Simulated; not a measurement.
fcc Cu was calculated with LDA (plane waves, PAW).

Numerical settings: plane-wave cutoff 520 eV, 30×30×30 k mesh, Fermi–Dirac smearing of a width set by the program, no spin polarisation, scalar-relativistic PAW data made under PBE.

Computed at the level's own relaxed cell.

Hill averages of the elastic tensor: K = 189.0 GPa, G = 66.3 GPa. Volume 10.885 Å³/atom, mean atomic mass 63.546 u.

Question: Work out the density, the sound velocities of a polycrystal and the elastic Debye temperature, and Pugh's ratio at this level.

Answer: ρ = 1.66054 × 63.546/10.885 = 9.694 g/cm³. v_l = √[(K + 4G/3)/ρ] = 5.349 km/s and v_t = √(G/ρ) = 2.615 km/s. The mean follows from 3/v_m³ = 1/v_l³ + 2/v_t³: v_m = 2.937 km/s. Θ_D = (ħ/k_B) v_m (6π²/V)^(1/3) = 76.38 K Å s/km × 2.937 × 1.7588 Å⁻¹ = 395 K, counting all atoms of the cell. K/G = 2.85, to be set beside Pugh's rough bound of 1.75 between brittle and ductile metals.
